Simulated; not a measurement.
C4H6F2 can be A, `C/C=C(\F)CF`, or B, `FC1(F)CCC1`.

Program: an electronic-structure code. Geometries: PBE0-D4/def2-TZVP. ΔE: electronic, gas phase. CCSD(T)/CBS adds triple-zeta CCSD(T) − MP2 to the extrapolated MP2 energy (def2 sets, frozen cores). Functionals use def2-TZVPP. B3LYP here is the variant with VWN-RPA as its local correlation; programs differ in this. One conformer a species, not always the lowest.

A:

```xyz
12

C    -0.334   -1.170   -1.538
C    -0.170    0.026   -0.668
C     0.155    0.001    0.610
F     0.376   -1.154    1.269
C     0.335    1.153    1.539
F     0.115    2.343    0.893
H    -0.147   -2.094   -0.991
H    -1.345   -1.214   -1.952
H     0.355   -1.129   -2.387
H    -0.325    1.012   -1.093
H    -0.367    1.072    2.377
H     1.354    1.154    1.942
```

B:

Z-matrix (Å, degrees):
```
C
F 1 1.360
C 1 1.524 2 112.2
C 1 1.524 2 112.2 3 -100.9
F 1 1.352 2 106.5 3 129.5
C 3 1.547 1 87.6 2 -98.9
H 3 1.090 1 110.5 2 147.8
H 3 1.089 1 115.9 2 21.8
H 4 1.089 1 115.9 2 -21.8
H 4 1.090 1 110.5 2 -147.8
H 6 1.089 3 116.5 1 -134.9
H 6 1.090 3 112.2 1 98.4
```

Question: Which is lower in electronic energy at CCSD(T)/CBS, and by how much? (Estimate.)

Answer: Computed: B, by 7.3 kcal/mol.

Question: Give E(B) − E(A) in kcal/mol with B3LYP-D4, BLYP-D4, LDA (SPW92), PBE0-D4, MP2/def2-TZVPP, B2PLYP, r2SCAN-D4. (Estimate.)

Answer: Computed: B3LYP-D4 -3.3, BLYP-D4 -0.9, LDA (SPW92) -11.3, PBE0-D4 -9.3, MP2/def2-TZVPP -9.2, B2PLYP -4.8, r2SCAN-D4 -6.9. None reverses the order clearly.

Question: Does the order hold for the free energy at 298.15 K (harmonic terms from PBE0-D4)? (Estimate.)

Answer: Computed: Yes: G(B) − G(A) = -5.2 kcal/mol, for one conformer each.

Largest T1 diagnostic: 0.011.

From r2SCAN to r2SCAN0 (25 % exact exchange), in def2-TZVPP and without D4, E(B) − E(A) moves by −2.0 kcal/mol. In def2-TZVPP, CCSD(T) changes the Hartree–Fock value by −3.4 kcal/mol (the triples alone add +0.1 kcal/mol) and MP2 changes it by −4.9 kcal/mol.

Wall-clock times of runs on species here (12 atoms): BLYP-D4/def2-TZVPP single point (2 runs), 2 to 3.4 s each; PBE0-D4/def2-TZVPP single point (2 runs), 2.7 to 4.9 s each; B3LYP-D4/def2-TZVPP single point (2 runs), 4.3 to 8 s each; PBE0-D4/def2-TZVP relaxation (2 runs), 15 to 33 s each; PBE0-D4/def2-TZVP vibrational analysis (2 runs), 2.9 to 4.8 min each; CCSD(T)/def2-TZVPP single point (2 runs), 4.5 to 8.4 min each. They ran on 4 threads (processor not recorded). The program was a development build.
